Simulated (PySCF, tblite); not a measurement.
# C₂H₂ClF: bond homolysis, part 4 of 4

tblite 0.8.0 and PySCF 2.14.0. Atoms count from 0.

### 32 Single point (H radical): M06-L/def2-SVP

Geometry: atom.

Job settings and geometry (Å):

```
{"job": {"kind": "sp", "xc": "M06-L", "basis": "def2-SVP", "grid": 0}, "charge": 0, "multiplicity": 2}
H      0.000000     0.000000     0.000000
```

Output:

```text
final grid: 624 points
cycle   1  E = -0.5007131508  dE = -5.537e-02  |g| = 1.905e-03  |ddm| = 4.408e-01
cycle   2  E = -0.5007195589  dE = -6.408e-06  |g| = 4.366e-04  |ddm| = 5.323e-03
cycle   3  E = -0.5007199188  dE = -3.599e-07  |g| = 5.676e-06  |ddm| = 1.581e-03
cycle   4  E = -0.5007199188  dE = -5.269e-11  |g| = 2.103e-06  |ddm| = 1.315e-05
converged SCF energy = -0.5007199188
```

Run time: 0.05 s. Hardware: 1 thread of Intel Xeon at 2.70GHz, shared host.

A normal end doesn't make this result sound: grid level 0 is too coarse.

### 33 Single point (F radical): M06-L/def2-SVP

Geometry: atom.

Job settings and geometry (Å):

```
{"job": {"kind": "sp", "xc": "M06-L", "basis": "def2-SVP", "grid": 0}, "charge": 0, "multiplicity": 2}
F      0.000000     0.000000     0.000000
```

Output:

```text
final grid: 1088 points
cycle   1  E = -99.6562956242  dE = -7.085e-02  |g| = 1.018e-01  |ddm| = 6.318e-01
cycle   2  E = -99.6597601485  dE = -3.465e-03  |g| = 2.884e-02  |ddm| = 8.312e-02
cycle   3  E = -99.6599139249  dE = -1.538e-04  |g| = 2.355e-02  |ddm| = 3.237e-02
cycle   4  E = -99.6601456455  dE = -2.317e-04  |g| = 4.685e-03  |ddm| = 1.908e-02
cycle   5  E = -99.6601864971  dE = -4.085e-05  |g| = 5.102e-03  |ddm| = 7.078e-03
cycle   6  E = -99.6599697326  dE =  2.168e-04  |g| = 1.409e-03  |ddm| = 8.008e-02
cycle   7  E = -99.6599683041  dE =  1.429e-06  |g| = 7.705e-04  |ddm| = 4.860e-03
cycle   8  E = -99.6599748645  dE = -6.560e-06  |g| = 1.114e-03  |ddm| = 1.293e-02
cycle   9  E = -99.6599640452  dE =  1.082e-05  |g| = 3.943e-04  |ddm| = 1.345e-02
cycle  10  E = -99.6599631043  dE =  9.409e-07  |g| = 7.147e-05  |ddm| = 4.534e-03
cycle  11  E = -99.6599630707  dE =  3.358e-08  |g| = 3.976e-05  |ddm| = 9.841e-04
cycle  12  E = -99.6599630612  dE =  9.553e-09  |g| = 1.282e-06  |ddm| = 5.042e-04
converged SCF energy = -99.6599630612
```

Wall time 0.14 s (1 thread of Intel Xeon at 2.70GHz, shared host).

It converged, yet the result is unsound: grid level 0 is too coarse.

### 34 Single point (C₂H₂Cl radical): M06-L/def2-SVP

Geometry: PBE0-D3(BJ)/def2-SVP.

Job settings and geometry (Å):

```
{"job": {"kind": "sp", "xc": "M06-L", "basis": "def2-SVP", "grid": 0}, "charge": 0, "multiplicity": 2}
C     -0.540559    -0.233451     0.329073
C      0.636127     0.214597    -0.026995
Cl     1.755522    -0.712679    -0.999812
H     -1.179982    -1.107157     0.227812
H      1.023493     1.200587     0.247986
```

Output:

```text
final grid: 5040 points
cycle   1  E = -537.2573463837  dE =  1.873e-01  |g| = 1.661e-01  |ddm| = 1.706e+00
cycle   2  E = -537.2675605635  dE = -1.021e-02  |g| = 1.350e-01  |ddm| = 4.227e-01
cycle   3  E = -537.2776409655  dE = -1.008e-02  |g| = 3.233e-02  |ddm| = 1.848e-01
cycle   4  E = -537.2781237446  dE = -4.828e-04  |g| = 2.495e-02  |ddm| = 7.243e-02
cycle   5  E = -537.2785784608  dE = -4.547e-04  |g| = 9.121e-03  |ddm| = 4.511e-02
cycle   6  E = -537.2786336237  dE = -5.516e-05  |g| = 6.679e-03  |ddm| = 1.482e-02
cycle   7  E = -537.2786798554  dE = -4.623e-05  |g| = 2.160e-03  |ddm| = 1.085e-02
cycle   8  E = -537.2786960533  dE = -1.620e-05  |g| = 1.105e-03  |ddm| = 9.504e-03
cycle   9  E = -537.2786992163  dE = -3.163e-06  |g| = 3.751e-04  |ddm| = 4.245e-03
cycle  10  E = -537.2786996937  dE = -4.773e-07  |g| = 1.042e-04  |ddm| = 2.025e-03
cycle  11  E = -537.2786997114  dE = -1.775e-08  |g| = 3.185e-05  |ddm| = 3.596e-04
cycle  12  E = -537.2786997124  dE = -1.001e-09  |g| = 1.449e-05  |ddm| = 7.733e-05
converged SCF energy = -537.2786997124
```

Run time: 2.1 s. Hardware: 1 thread of Intel Xeon at 2.70GHz, shared host.

A normal end doesn't make this result sound: grid level 0 is too coarse.

### 35 Bond homolysis: M06-L/def2-SVP

This step combines the energies above: geometries from PBE0-D3(BJ)/def2-SVP, zero-point and thermal terms from PBE0-D3(BJ)/def2-SVP.

Job settings and geometry (Å):

```
{"job": {"kind": "bd", "cap": 8, "geom": {"xc": "PBE0", "basis": "def2-SVP", "d3": "d3bj", "grid": 1}, "hess": 1, "level": {"xc": "M06-L", "basis": "def2-SVP", "grid": 0}}, "charge": 0, "multiplicity": 1}
F     -1.687142     0.653119     0.169979
C     -0.667354    -0.184829     0.042962
C      0.583273     0.260706    -0.046840
Cl     1.916466    -0.811379    -0.209840
H     -0.954130    -1.240090     0.023400
H      0.823466     1.325641    -0.023352
```

Output (the driver's rows laid out field by field):

```text
homolysis bond by bond, M06-L/def2-SVP // PBE0-D3(BJ)/def2-SVP

row 1
  atoms                   1 4
  elements                C H
  length                  1.0937
  fragments               formula C2HClF, charge 0, multiplicity 2, smiles F/[C]=C/Cl, kept yes, pieces 1, point_group Cs, largest_spin C 0.981; formula H, charge 0, multiplicity 2, smiles [H], kept yes, pieces 1
  electronic              483.26
  zero_kelvin             449.4
  enthalpy                455.64
  free_energy             419.97

row 2
  atoms                   0 1
  elements                F C
  length                  1.326
  fragments               formula F, charge 0, multiplicity 2, smiles [F], kept yes, pieces 1; formula C2H2Cl, charge 0, multiplicity 2, smiles [CH]=CCl, kept yes, pieces 1, point_group Cs, largest_spin C 1.058
  electronic              495.38
  zero_kelvin             478.29
  enthalpy                482.87
  free_energy             439.47
```

It took 6.3 s on 1 thread of Intel Xeon at 2.70GHz, shared host.

**Diagnosis.** The input is at fault (the grid is far too coarse), so its values are no properties of the molecule.

### 36 Summary of results

The summary covers parts 1 to 4.

```
                                     quantity                               value
    strongest single infrared mode (GFN2-xTB)               1105 cm⁻¹, 185 km/mol
                 zero-point energy (GFN2-xTB)                       21.1 kcal/mol
                                  point group                                  Cs
         rotational constants (main isotopes)               54.70, 2.47, 2.36 GHz
 bond enthalpy (ΔH), C1–H4 (M06-2X/def2-TZVP)                        471.8 kJ/mol
 bond enthalpy (ΔH), F0–C1 (M06-2X/def2-TZVP)                        509.2 kJ/mol
bond enthalpy (ΔH), C2–Cl3 (M06-2X/def2-TZVP)                        400.2 kJ/mol
 bond enthalpy (ΔH), C2–H5 (M06-2X/def2-TZVP)                        461.7 kJ/mol
                                         runs  0 failed, 6 ended on unsound input
```

No mode is imaginary among the 12: a minimum at this level. The strongest single mode, at 1105 cm⁻¹, moves mainly C1 and F0. Unscaled tight-binding wavenumbers are off by several per cent, some by more. Its intensities can rank the bands wrongly. The optimisation took 6 steps and gained 0.016 eV; among the close pairs (by a distance rule), C1–H4 changed most, from 1.079 to 1.094 Å (PBE0/def2-SVP). At M06-2X/def2-TZVP the bond enthalpy (ΔH) runs from 400.2 kJ/mol (C2–Cl3) to 509.2 kJ/mol (F0–C1).
